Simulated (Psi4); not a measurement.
# UTPSS/6-311+G(d,p) run of SiNH4O (SMILES N[SiH]O)

Aim: the vertical ionisation energy of SiNH4O at UTPSS/6-311+G**, from 2 runs. 

The results are computed with Psi4 1.11.

2 further runs of the same task are left out: 2 set aside as unsound or not needed. Runs told in other sessions of the task aren't counted.

### 1 The molecule

SiNH4O: 7 atoms, total charge 0, spin state doublet. SMILES: `N[SiH]O`. The coordinates come from a PBE0-D4/def2-TZVP relaxation. This is one conformer, not always the lowest.

Bond lengths: N1–Si2 1.723 Å, Si2–O3 1.649 Å, N1–H4 1.008 Å, N1–H5 1.009 Å, Si2–H6 1.500 Å, O3–H7 0.961 Å. Angles: N1–Si2–O3 109.4°, N1–Si2–H6 104.3°, O3–Si2–H6 112.7°, Si2–N1–H4 120.5°, Si2–N1–H5 118.7°, Si2–O3–H7 115.8°, H4–N1–H5 110.8°.

### 2 Energy and forces at UTPSS/6-311+G(d,p)

Contents of run.py:

```python
import numpy as np
from ase.calculators.psi4 import Psi4
from ase import Atoms

mol = Atoms(['N', 'Si', 'O', 'H', 'H', 'H', 'H'], positions=[
    [-0.694900, 0.548300, -0.575200],
    [0.293100, 0.159000, 0.781300],
    [1.622900, -0.672400, 0.270300],
    [-0.355900, 1.168100, -1.294800],
    [-1.685800, 0.673200, -0.432900],
    [-0.599100, -0.661900, 1.664700],
    [1.480900, -1.282400, -0.459000],
])
calc = Psi4(atoms=mol, method='tpss', basis='6-311+G**', memory='2200MB', num_threads=1, charge=0, multiplicity=2, label='h4nosi', reference='uks')
calc.psi4.set_options({'puream': True, 'e_convergence': 1e-09, 'd_convergence': 1e-08, 'scf_type': 'pk', 'dft_radial_points': 99, 'dft_spherical_points': 590, 'maxiter': 100})
mol.calc = calc

forces = mol.get_forces()
print(f'energy: {mol.get_potential_energy():.6f} eV')
print('forces / eV A^-1')
print(np.round(forces, 5))
```

Run with:

```console
$ python run.py
```

h4nosi.dat:

```text
[...]
  Running in c1 symmetry.
[...]
  Nuclear repulsion =  111.033668793337753
[...]
  Multiplicity = 2
[...]
  Nalpha       = 17
  Nbeta        = 16
[...]
    Number of basis functions: 98
[...]
   @UKS iter   1:  -421.41019197486071    4.11485e-02   1.25924e-02 DIIS/ADIIS
[...]
   @UKS iter  14:  -421.97922494300246   -1.13687e-12   2.80439e-09 DIIS
[...]
   @S^2 Observed:                7.519151667E-01
[...]
    Orbital Energies [Eh]
    ---------------------
    Alpha Occupied:
       1A    -65.682364     2A    -18.882502     3A    -14.096855
       4A     -5.126286     5A     -3.502550     6A     -3.501439
       7A     -3.499498     8A     -0.943782     9A     -0.809119
      10A     -0.515053    11A     -0.467282    12A     -0.443311
      13A     -0.355496    14A     -0.324129    15A     -0.288596
      16A     -0.265754    17A     -0.167521
    Alpha Virtual:
      18A     -0.022115    19A     -0.010957    20A      0.018159
      21A      0.029436    22A      0.050631    23A      0.059569
      24A      0.083343    25A      0.090854    26A      0.111306
[...]
  @UKS Final Energy:  -421.97922494300246
   => Energetics <=
    Nuclear Repulsion Energy =            111.0336687933377533
    One-Electron Energy =                -802.5668141277872110
    Two-Electron Energy =                 307.5901071595062604
    DFT Exchange-Correlation Energy =     -38.0361867680592525
    Empirical Dispersion Energy =           0.0000000000000000
    VV10 Nonlocal Energy =                  0.0000000000000000
    Total Energy =                       -421.9792249430024640
  UHF NO Occupations:
  HONO-2 :   15  A 1.9998685
  HONO-1 :   16  A 1.9993147
[...]
 Multipole Moments:
 ------------------------------------------------------------------------------------
     Multipole            Electronic (a.u.)      Nuclear  (a.u.)        Total (a.u.)
 ------------------------------------------------------------------------------------
 L = 1.  Multiply by 2.5417464519 to convert [e a0] to [Debye]
 Dipole X            :          1.7939792           -2.4866306           -0.6926515
 Dipole Y            :          0.3347789           -0.1750498            0.1597292
 Dipole Z            :          0.8827541           -1.5405283           -0.6577742
 Magnitude           :                                                    0.9684764
[...]
  -Total Gradient:
     Atom            X                  Y                   Z
    ------   -----------------  -----------------  -----------------
       1        0.002083431859     0.002172583862     0.004047957577
       2        0.005157108907    -0.007408768850    -0.016283672154
       3       -0.012949190402     0.003295032455    -0.000374702684
       4       -0.001347453683    -0.003832531895     0.005284793889
       5        0.006848955249    -0.001089954791     0.000263697585
       6        0.000804853949     0.000523402025     0.000102198022
       7       -0.000611104704     0.006357461818     0.006961611439
[...]
```

On the terminal:

```text
energy: -11482.639584 eV
forces / eV A^-1
[[-0.10713 -0.11172 -0.20815]
 [-0.26519  0.38097  0.83734]
 [ 0.66587 -0.16944  0.01927]
 [ 0.06929  0.19708 -0.27176]
 [-0.35219  0.05605 -0.01356]
 [-0.04139 -0.02691 -0.00526]
 [ 0.03142 -0.32691 -0.35798]]
```

It took 56 s on 1 thread of Intel Xeon 6975P-C (Granite Rapids), shared host; peak memory 1.2 GiB.

### 3 The singlet cation at the same level

Contents of job.json:

```json
{
 "schema_name": "qcschema_input",
 "schema_version": 1,
 "molecule": {
  "schema_name": "qcschema_molecule",
  "schema_version": 2,
  "symbols": ["N", "Si", "O", "H", "H", "H", "H"],
  "geometry": [-1.31317068, 1.03613683, -1.08697047, 0.55387873, 0.30046645, 1.47644302, 3.06683653, -1.27065185, 0.51079297, -0.67255353, 2.20738909, -2.44681739, -3.1857003, 1.27216363, -0.81806244, -1.13213492, -1.25080972, 3.14582708, 2.79849542, -2.42338478, -0.86738429],
  "molecular_charge": 1,
  "molecular_multiplicity": 1,
  "fix_symmetry": "c1",
  "fix_com": true,
  "fix_orientation": true
 },
 "driver": "gradient",
 "model": {
  "method": "tpss",
  "basis": "6-311+G**"
 },
 "keywords": {
  "puream": true,
  "e_convergence": 1e-09,
  "d_convergence": 1e-08,
  "scf_type": "pk",
  "dft_radial_points": 99,
  "dft_spherical_points": 590
 }
}
```

Run with:

```console
$ psi4 --qcschema job.json -n 1 --memory 2200MB
```

stdout:

```text
[...]
  Running in c1 symmetry.
[...]
  Nuclear repulsion =  111.033668838006434
[...]
  Multiplicity = 1
[...]
  Nalpha       = 16
  Nbeta        = 16
[...]
    Number of basis functions: 98
[...]
   @RKS iter   1:  -421.16012105150401    2.91220e-01   1.20553e-02 DIIS/ADIIS
[...]
   @RKS iter  12:  -421.69419141046654   -2.62617e-11   9.42806e-09 DIIS
[...]
    Orbital Energies [Eh]
    ---------------------
    Doubly Occupied:
       1A    -65.980836     2A    -19.120478     3A    -14.357958
       4A     -5.421347     5A     -3.800328     6A     -3.794530
       7A     -3.792667     8A     -1.176830     9A     -1.054294
      10A     -0.756639    11A     -0.705640    12A     -0.684114
      13A     -0.601313    14A     -0.554021    15A     -0.519696
      16A     -0.503156
[...]
  @RKS Final Energy:  -421.69419141046654
   => Energetics <=
    Nuclear Repulsion Energy =            111.0336688380064345
    One-Electron Energy =                -794.0610545301299226
    Two-Electron Energy =                 299.0483348026483554
    DFT Exchange-Correlation Energy =     -37.7151405209913975
    Empirical Dispersion Energy =           0.0000000000000000
    VV10 Nonlocal Energy =                  0.0000000000000000
    Total Energy =                       -421.6941914104665443
[...]
 Multipole Moments:
 ------------------------------------------------------------------------------------
     Multipole            Electronic (a.u.)      Nuclear  (a.u.)        Total (a.u.)
 ------------------------------------------------------------------------------------
 L = 1.  Multiply by 2.5417464519 to convert [e a0] to [Debye]
 Dipole X            :        -21.2184648           20.9049064           -0.3135584
 Dipole Y            :         -0.4384733            1.0996315            0.6611582
 Dipole Z            :        -15.7117149           16.1613157            0.4496008
 Magnitude           :                                                    0.8588306
[...]
  -Total Gradient:
     Atom            X                  Y                   Z
    ------   -----------------  -----------------  -----------------
       1       -0.020817289122    -0.009877360539    -0.028238119910
       2        0.018052646831     0.053526807665     0.043951102068
       3        0.005264683055    -0.026469913492    -0.030681456366
       4       -0.002650892916    -0.001677530360     0.016104551505
       5        0.013062759111    -0.005495814707    -0.002502439685
       6       -0.010307038242    -0.014013530049    -0.012547340667
       7       -0.002620595096     0.004022634891     0.013915433817
[...]
```

The result, in JSON:

```text
{
 "driver": "gradient",
 "model": {
  "method": "tpss",
  "basis": "6-311+G**"
 },
 "success": true,
 "return_result": [-0.02081728912168577, -0.009877360538713104, -0.028238119910302006, 0.01805264683063138, 0.05352680766495577, 0.04395110206838554, 0.00526468305474459, -0.026469913491910968, -0.03068145636579181, -0.002650892915621997, -0.0016775303604950331, 0.016104551505446457, 0.013062759111158728, -0.005495814707408092, -0.0025024396849155084, -0.010307038242353989, -0.014013530048717887, -0.012547340667252382, -0.002620595096246986, 0.00402263489096763, 0.013915433816742262],
 "properties": {
  "calcinfo_nbasis": 98,
  "calcinfo_nmo": 98,
  "calcinfo_nalpha": 16,
  "calcinfo_nbeta": 16,
  "calcinfo_natom": 7,
  "nuclear_repulsion_energy": 111.03366883800643,
  "return_energy": -421.69419141046654,
  "return_gradient": [-0.02081728912168577, -0.009877360538713104, -0.028238119910302006, 0.01805264683063138, 0.05352680766495577, 0.04395110206838554, 0.00526468305474459, -0.026469913491910968, -0.03068145636579181, -0.002650892915621997, -0.0016775303604950331, 0.016104551505446457, 0.013062759111158728, -0.005495814707408092, -0.0025024396849155084, -0.010307038242353989, -0.014013530048717887, -0.012547340667252382, -0.002620595096246986, 0.00402263489096763, 0.013915433816742262],
  "scf_one_electron_energy": -794.0610545301299,
  "scf_two_electron_energy": 299.04833480264836,
  "scf_xc_energy": -37.7151405209914,
  "scf_dipole_moment": [-0.3135584151088615, 0.6611582318318382, 0.4496008314051245],
  "scf_total_energy": -421.69419141046654,
  "scf_total_gradient": [-0.02081728912168577, -0.009877360538713104, -0.028238119910302006, 0.01805264683063138, 0.05352680766495577, 0.04395110206838554, 0.00526468305474459, -0.026469913491910968, -0.03068145636579181, -0.002650892915621997, -0.0016775303604950331, 0.016104551505446457, 0.013062759111158728, -0.005495814707408092, -0.0025024396849155084, -0.010307038242353989, -0.014013530048717887, -0.012547340667252382, -0.002620595096246986, 0.00402263489096763, 0.013915433816742262],
  "scf_iterations": 12
 }
}
```

Run time: 32 s. Hardware: 1 thread of Intel Xeon 6975P-C (Granite Rapids), shared host; peak memory 1.1 GiB.

### 4 Outcome

At UTPSS/6-311+G**:

| quantity | value |
| --- | --- |
| doublet SiNH4O: total energy | -421.97922 Eh |
| doublet SiNH4O: dipole moment | 2.46 D |
| doublet SiNH4O: HOMO energy (highest over α and β) | -4.56 eV |
| doublet SiNH4O: LUMO energy (lowest over α and β) | -2.65 eV |
| doublet SiNH4O: ⟨S²⟩ | 0.752 |
| doublet SiNH4O: largest force on an atom | 0.957 eV/Å |
| singlet cation: total energy | -421.69419 Eh |
| singlet cation: HOMO energy | -13.69 eV |
| singlet cation: LUMO energy | -10.76 eV |
| singlet cation: HOMO–LUMO gap | 2.93 eV |
| singlet cation: largest force on an atom | 3.680 eV/Å |
| vertical ionisation energy (to the singlet cation) | 7.756 eV |

**Reading.** The vertical ionisation energy comes to 7.76 eV (179 kcal/mol). The largest force (doublet SiNH4O) is 0.96 eV/Å: the shape isn't a stationary point for this species at this level. Only the singlet of the ionised species was computed; a triplet could lie lower.
